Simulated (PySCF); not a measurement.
An unknown is described by computed data only.

Formula: C4H6N2.

| Property | Result |
| --- | --- |
| Polarisability | 59.7 au [CAM-B3LYP/def2-SVPD] |
| XPS | C1s 290.1, C1s 290.7, C1s 291.1, C1s 292.2, N1s 404.9, N1s 406.8 eV [ΔSCF SCAN, pcX-2 on the ionised atom, pcseg-1 elsewhere, spin-free X2C] |
| UV, first state | lowest singlet excitation: 6.58 eV (188 nm, f = 0.113) [TDDFT CAM-B3LYP/def2-SVPD] |
| Couplings | largest of the computed one-bond spin–spin couplings (means over like bonds): 13C–1H +194.7, 13C–1H +193.3, 13C–1H +185.4, 13C–1H +144.6 (×3), 13C–13C +73.4, 13C–13C +56.6, 15N–13C -17.7, 15N–13C -14.7 Hz [B3LYP/pcJ-1, spin–dipole term left out for some pairs] |
| Rotational structure | rotational constants A, B, C: 9.044, 3.755, 2.699 GHz [PBE0-D3(BJ)/def2-SVP] |
| Valence photoelectron | vertical ionisation energy: 9.22 eV [ΔSCF CAM-B3LYP/def2-SVPD] |
| Triplet | lowest triplet excitation (Tamm–Dancoff): 4.69 eV [TDA CAM-B3LYP/def2-SVPD] |
| NMR, other nuclei | isotropic shieldings of nuclei other than C and H, by class: -81 (1 N), 31 (1 N) ppm [GIAO PBE/pcSseg-2] |
| 1H NMR | chemical shifts (computed TMS as zero) by class: 7.46 (1 H), 7.17 (1 H), 6.32 (1 H), 3.78 (3 H) ppm [GIAO PBE/pcSseg-2] |
| 13C NMR | chemical shifts (computed TMS as zero) by class: 144.5 (1 C), 131.8 (1 C), 111.9 (1 C), 41.1 (1 C) ppm [GIAO PBE/pcSseg-2] |

Electronic properties: PySCF, gas phase, density fitting. Levels stand in brackets. Isolated species at its PBE0-D3(BJ)/def2-SVP geometry, gas phase. NMR classes are plain means over equivalent atoms (diastereotopic ones count apart unless rotation or inversion swaps them), as if these changed places fast.

Question: What is the compound? Reason from the data.

Answer: Numbering: `[CH3:1][n:2]1[cH:3][cH:4][cH:5][n:6]1`. Its formula, C4H6N2, gives 3 degrees of unsaturation: 1 ring and 2 π bonds in the structure found (Kekulé form). 4 carbons fall into 4 classes; from least to most shielded: aromatic CH next to a ring nitrogen [C5] (144.5 ppm), aromatic CH next to a ring nitrogen [C3] (131.8 ppm), aromatic CH carbon [C4] (111.9 ppm), N-methyl carbon [C1] (41.1 ppm). Hydrogen classes from least to most shielded: 1 H on an aromatic CH next to a ring nitrogen, C5 (7.46 ppm), 1 H on an aromatic CH next to a ring nitrogen, C3 (7.17 ppm), 1 H on an aromatic CH carbon, C4 (6.32 ppm), 3 H on an N-methyl carbon, C1 (3.78 ppm). The other shieldings belong to: -81 ppm, pyridine-type nitrogen [N6]; 31 ppm, pyrrole-type nitrogen [N2]. The couplings run between: +194.7 Hz, aromatic CH next to a ring nitrogen [C5] and its hydrogen; +193.3 Hz, aromatic CH next to a ring nitrogen [C3] and its hydrogen; +185.4 Hz, aromatic CH carbon [C4] and its hydrogen; +144.6 Hz, N-methyl carbon [C1] and its hydrogen (with 2 like pairs); +73.4 Hz, aromatic CH next to a ring nitrogen [C3] and aromatic CH carbon [C4]; +56.6 Hz, aromatic CH carbon [C4] and aromatic CH next to a ring nitrogen [C5]; -17.7 Hz, pyrrole-type nitrogen [N2] and N-methyl carbon [C1]; -14.7 Hz, pyrrole-type nitrogen [N2] and aromatic CH next to a ring nitrogen [C3]. The core levels belong to: C1s 290.1 eV, aromatic CH carbon [C4]; C1s 290.7 eV, aromatic CH next to a ring nitrogen [C5]; C1s 291.1 eV, aromatic CH next to a ring nitrogen [C3]; C1s 292.2 eV, N-methyl carbon [C1]; N1s 404.9 eV, pyridine-type nitrogen [N6]; N1s 406.8 eV, pyrrole-type nitrogen [N2]. The first electron is taken from the HOMO, whose largest Löwdin shares are 0.34 on the aromatic CH carbon, 0.17 on the pyrrole-type nitrogen, 0.14 on an aromatic CH next to a ring nitrogen and 0.12 on an aromatic CH next to a ring nitrogen. By its constants the optimised geometry is an asymmetric top. Structure: `CN1C=CC=N1`. Computed isomers that give other values at the same levels: `Cc1ncc[nH]1` (lowest singlet excitation: 5.94 eV (209 nm, f = 0.006)); `C=C(C#N)CN` (rotational constant A: 4.589 GHz; this holds for the one conformer computed); `C/N=C/CC#N` (rotational constant A: 14.034 GHz; this holds for the one conformer computed). The assignments are read from this structure; whether some other isomer fits the data as well wasn't checked.

Cost: 8 timed runs behind this (inputs of 12 atoms) took 29 to 95 s of wall time each (median 47 s), on one thread of Intel Xeon Platinum 8259CL (where recorded). Of these: B3LYP/pcJ-1 indirect spin-spin coupling, 33 s; PBE0-D3(BJ)/def2-SVP geometry optimisation (3 runs), 29 to 54 s each; TDDFT CAM-B3LYP/def2-SVPD (2 runs), 30 to 95 s each; PBE/pcSseg-2 NMR shielding, 76 s. The times give a sense of scale, and aren't a controlled comparison. Some hosts were shared, so the times are rough.
